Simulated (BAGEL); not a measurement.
**BH3 (borane): levels of theory compared**

Aim: a comparison of 6 runs (HF/STO-3G, HF/3-21G, HF/def2-TZVPPD, NEVPT2(6,7)/6-31G*, NEVPT2(6,7)/def2-TZVPPD, FCI/STO-3G) of BH3 (borane). 

The results are computed with BAGEL 1.2.2.

15 further runs of the same task are left out: 15 set aside as unsound or not needed.

## 1. The structure to begin with

BH3 has 4 atoms, charge 0, and is taken as a singlet. As SMILES, `B`. The B1–H3 distance was set to 1.790 Å, away from the relaxed value. At this shape a bond of the SMILES string is far longer than usual.

Bond lengths: B1–H2 1.193 Å, B1–H4 1.193 Å. Angles: H2–B1–H4 120.0°. A long bond or contact: B1–H3 1.790 Å.

## 2. The energy at HF/STO-3G (density fitting with qzvpp-jkfit) (run 1)

Input file hf.json:

```json
{ "bagel": [

{
  "title": "molecule",
  "basis": "sto-3g",
  "df_basis": "qzvpp-jkfit",
  "angstrom": true,
  "geometry": [
    { "atom": "B", "xyz": [    0.158940,    0.563211,   -0.029148 ] },
    { "atom": "H", "xyz": [    1.127240,    0.960011,    0.544752 ] },
    { "atom": "H", "xyz": [   -0.276200,   -1.171800,    0.043000 ] },
    { "atom": "H", "xyz": [   -0.519360,    1.323211,   -0.650948 ] }
  ]
},
{ "title": "hf" },
{ "title": "print", "file": "orbitals.molden", "orbitals": true }

]}
```

Started as:

```bash
BAGEL_NUM_THREADS=1 BAGEL hf.json > hf.out
```

Output:

```text
* using 1 threads per process

  ===============================================================
  ===============================================================

  *** Geometry ***

  { "atom" : "B", "xyz" : [      0.300353,      1.064315,     -0.055082 ] },
  { "atom" : "H", "xyz" : [      2.130175,      1.814158,      1.029432 ] },
  { "atom" : "H", "xyz" : [     -0.521942,     -2.214381,      0.081258 ] },
  { "atom" : "H", "xyz" : [     -0.981448,      2.500506,     -1.230113 ] },

  Number of auxiliary basis functions:      129

  Since a DF basis is specified, we compute 2- and 3-index integrals:
    o Being stored without compression. Storage requirement is 0.000 GB

  Number of basis functions:        8
  Number of electrons      :        8

    * METHOD: MOLECULE                             0.01

  *** RHF ***

  === Nuclear Repulsion ===
     6.5748026544

      * DIIS with orbital gradients will be used.

  === RHF iteration (sto-3g) ===
      0        -25.89917959          0.04031218           0.00
      1        -25.94002552          0.00908880           0.00
      2        -25.94218634          0.00251328           0.00
      3        -25.94236198          0.00007937           0.00
      4        -25.94236215          0.00000834           0.00
      5        -25.94236216          0.00000050           0.00
      6        -25.94236216          0.00000002           0.00
      7        -25.94236216          0.00000000           0.00
    * SCF iteration converged.

    * Permanent dipole moment:
           (   -0.047407,    -0.188830,     0.007921) a.u.

    * METHOD: HF                                   0.02

    * METHOD: PRINT                                0.00

  ===============================================================
```

It took 0.16 s on 1 thread of Arm Neoverse V2, shared host.

## 3. The energy at HF/3-21G (density fitting with qzvpp-jkfit) (run 2)

Input file input.json:

```json
{ "bagel" : [

{
  "title" : "molecule",
  "basis" : "3-21g",
  "df_basis" : "qzvpp-jkfit",
  "angstrom" : true,
  "geometry" : [
    { "atom" : "B", "xyz" : [       0.158940,       0.563211,      -0.029148 ] },
    { "atom" : "H", "xyz" : [       1.127240,       0.960011,       0.544752 ] },
    { "atom" : "H", "xyz" : [      -0.276200,      -1.171800,       0.043000 ] },
    { "atom" : "H", "xyz" : [      -0.519360,       1.323211,      -0.650948 ] }
  ]
},

{ "title" : "hf" },

{ "title" : "print", "file" : "orbitals.molden", "orbitals" : true }

]}
```

Started as:

```bash
BAGEL_NUM_THREADS=1 BAGEL input.json > input.out
```

Output:

```text
* using 1 threads per process

  ===============================================================
  ===============================================================

  *** Geometry ***

  { "atom" : "B", "xyz" : [      0.300353,      1.064315,     -0.055082 ] },
  { "atom" : "H", "xyz" : [      2.130175,      1.814158,      1.029432 ] },
  { "atom" : "H", "xyz" : [     -0.521942,     -2.214381,      0.081258 ] },
  { "atom" : "H", "xyz" : [     -0.981448,      2.500506,     -1.230113 ] },

  Number of auxiliary basis functions:      129

  Since a DF basis is specified, we compute 2- and 3-index integrals:
    o Being stored without compression. Storage requirement is 0.000 GB

  Number of basis functions:       15
  Number of electrons      :        8

    * METHOD: MOLECULE                             0.01

  *** RHF ***

  === Nuclear Repulsion ===
     6.5748026544

      * DIIS with orbital gradients will be used.

  === RHF iteration (3-21g) ===
      0        -26.14424769          0.02408992           0.00
      1        -26.16210221          0.00673982           0.00
      2        -26.16353294          0.00126528           0.00
      3        -26.16359297          0.00014739           0.00
      4        -26.16359410          0.00001076           0.00
      5        -26.16359411          0.00000153           0.00
      6        -26.16359411          0.00000015           0.00
      7        -26.16359411          0.00000003           0.00
      8        -26.16359411          0.00000000           0.00
    * SCF iteration converged.

    * Permanent dipole moment:
           (   -0.086423,    -0.344471,     0.014386) a.u.

    * METHOD: HF                                   0.02

    * METHOD: PRINT                                0.00

  ===============================================================
```

Wall time 0.16 s (1 thread of Arm Neoverse V2, shared host).

Runs 3 to 4 aren't shown in full; the table further down has their settings and results.

## 4. The energy at NEVPT2(6,7)/def2-TZVPPD (density fitting with qzvpp-jkfit) (run 5)

Changes to input.json since step 3:

```diff
@@ -4,5 +4,5 @@
   "title" : "molecule",
-  "basis" : "3-21g",
+  "basis" : "def2-tzvppd.json",
   "df_basis" : "qzvpp-jkfit",
-  "angstrom" : true,
+  "angstrom" : "true",
   "geometry" : [
@@ -15,5 +15,15 @@
 
-{ "title" : "hf" },
+{
+  "title" : "hf"
+},
 
-{ "title" : "print", "file" : "orbitals.molden", "orbitals" : true }
+{
+  "title" : "nevpt2",
+  "nstate" : 1,
+  "nact" : 7,
+  "nclosed" : 1,
+  "maxiter" : 200,
+  "natocc" : "true",
+  "ncore" : 1
+}
```

The basis set def2-TZVPPD is read from a file made from the Basis Set Exchange's data (not shown).

Started as:

```bash
BAGEL_NUM_THREADS=1 BAGEL input.json > input.out
```

Output:

```text
* using 1 threads per process

  ===============================================================
  ===============================================================

  *** Geometry ***

  { "atom" : "B", "xyz" : [      0.300353,      1.064315,     -0.055082 ] },
  { "atom" : "H", "xyz" : [      2.130175,      1.814158,      1.029432 ] },
  { "atom" : "H", "xyz" : [     -0.521942,     -2.214381,      0.081258 ] },
  { "atom" : "H", "xyz" : [     -0.981448,      2.500506,     -1.230113 ] },

  Number of auxiliary basis functions:      129

  Since a DF basis is specified, we compute 2- and 3-index integrals:
    o Being stored without compression. Storage requirement is 0.008 GB

  Number of basis functions:       88
  Number of electrons      :        8

[... 15 lines left out ...]
    * SCF iteration converged.
[... 1 line left out ...]
    * Permanent dipole moment:
[... 23 lines left out ...]
    * Second-order optimization converged. *
[... 5 lines left out ...]
      0  0       -26.32526984     8.66e-03      0.00
      1  0       -26.39075057     2.77e-03      0.00
      2  0       -26.39507881     7.08e-04      0.00
[... 9 lines of this table left out ...]
     12  0 *     -26.39533830     6.66e-11      0.00

     * ci vector, state   0, <S^2> = -0.0000
       222....     0.9694144295
       22.2...    -0.1894821636
       2.2..2.    -0.0789696774
       .22.2..    -0.0771747970
       2.2...2    -0.0665778308

  === DF-NEVPT2 calculation ===

    * 3-index integral transformation done
    * assembly done

      NEVPT2 correlation energy:   -0.0531362908      0.04

          (+0)      0.0000000000
          (+0)'     0.0000000000
          (+1)      0.0000000000
          (+1)'     0.0000000000
          (+2)      0.0000000000
          (-1)      0.0000000000
          (-1)'    -0.0152352965
          (-2)     -0.0379009943

      NEVPT2 total energy:        -26.4484745929

    * METHOD: NEVPT2                               4.73

  ===============================================================
```

Wall time 5.1 s (1 thread of Arm Neoverse V2, shared host); peak memory 0.2 GiB.

## 5. The energy at FCI/STO-3G (density fitting with qzvpp-jkfit) (run 6)

Input file input.json:

```json
{ "bagel": [

{
  "title": "molecule",
  "basis": "sto-3g",
  "df_basis": "qzvpp-jkfit",
  "angstrom": true,
  "geometry": [
    { "atom": "B", "xyz": [       0.158940,       0.563211,      -0.029148 ] },
    { "atom": "H", "xyz": [       1.127240,       0.960011,       0.544752 ] },
    { "atom": "H", "xyz": [      -0.276200,      -1.171800,       0.043000 ] },
    { "atom": "H", "xyz": [      -0.519360,       1.323211,      -0.650948 ] }
  ]
},

{ "title": "hf" },

{ "title": "fci", "nstate": 1, "ncore": 1 }

]}
```

Started as:

```bash
BAGEL_NUM_THREADS=1 BAGEL input.json > input.out
```

Output:

```text
* using 1 threads per process

  ===============================================================
  ===============================================================

  *** Geometry ***

  { "atom" : "B", "xyz" : [      0.300353,      1.064315,     -0.055082 ] },
  { "atom" : "H", "xyz" : [      2.130175,      1.814158,      1.029432 ] },
  { "atom" : "H", "xyz" : [     -0.521942,     -2.214381,      0.081258 ] },
  { "atom" : "H", "xyz" : [     -0.981448,      2.500506,     -1.230113 ] },

  Number of auxiliary basis functions:      129

  Since a DF basis is specified, we compute 2- and 3-index integrals:
    o Being stored without compression. Storage requirement is 0.000 GB

  Number of basis functions:        8
  Number of electrons      :        8

[... 15 lines left out ...]
    * SCF iteration converged.
[... 1 line left out ...]
    * Permanent dipole moment:
[... 16 lines left out ...]
  o single displacement lists (alpha)
      length:           525
  o single displacement lists (beta)
      length:           525
 Constructing space of all determinants that can formed by removing 1 electron from 3 alpha and 3 beta electrons.

 Space is made up of 4 determinants.
  o forming links

     guess   0:   closed 111....              open .......

  === FCI iteration ===

      0  0       -25.94236216     9.05e-03      0.00
      1  0       -26.02141650     3.08e-03      0.00
      2  0       -26.02716102     8.66e-04      0.00
[... 11 lines of this table left out ...]
     14  0 *     -26.02760907     8.58e-11      0.00

     * ci vector, state   0, <S^2> = -0.0000
       222....     0.9587813693
       22..2..    -0.2247055574
       2.2...2    -0.0596134578
       .222...    -0.0562984963

    * METHOD: FCI                                  0.01

  ===============================================================
```

It took 0.18 s on 1 thread of Arm Neoverse V2, shared host.

## 6. Overview of the runs

| run | level | iteration cap | active rule | energy (Eh) | wall time |
| --- | --- | --- | --- | --- | --- |
| 1 | HF/STO-3G (density fitting with qzvpp-jkfit) | – | – | -25.942362 | 0.16 s |
| 2 | HF/3-21G (density fitting with qzvpp-jkfit) | – | – | -26.163594 | 0.16 s |
| 3 | HF/def2-TZVPPD (density fitting with qzvpp-jkfit) | – | – | -26.326749 | 0.24 s |
| 4 | NEVPT2(6,7)/6-31G* (density fitting with qzvpp-jkfit, spherical functions) | 200 | valence | -26.406986 | 3 s |
| 5 | NEVPT2(6,7)/def2-TZVPPD (density fitting with qzvpp-jkfit) | 200 | valence | -26.448475 | 5.1 s |
| 6 | FCI/STO-3G (density fitting with qzvpp-jkfit) | – | – | -26.027609 | 0.18 s |

## 7. Results

| quantity | value |
| --- | --- |
| run 6: total energy | -26.02761 Eh |

In words: Against full CI in this basis: HF +85.2 mEh. Over runs 1, 2, 3 the dipole moment (its size) runs from 0.50 D (HF/STO-3G) to 1.19 D (HF/def2-TZVPPD). Over runs 1, 2, 3 the HOMO–LUMO gap runs from 12.23 eV (HF/def2-TZVPPD) to 15.57 eV (HF/STO-3G). In runs 1, 6 the basis is minimal, so the values are rough. All runs together took 8.9 s, the longest 5.1 s.
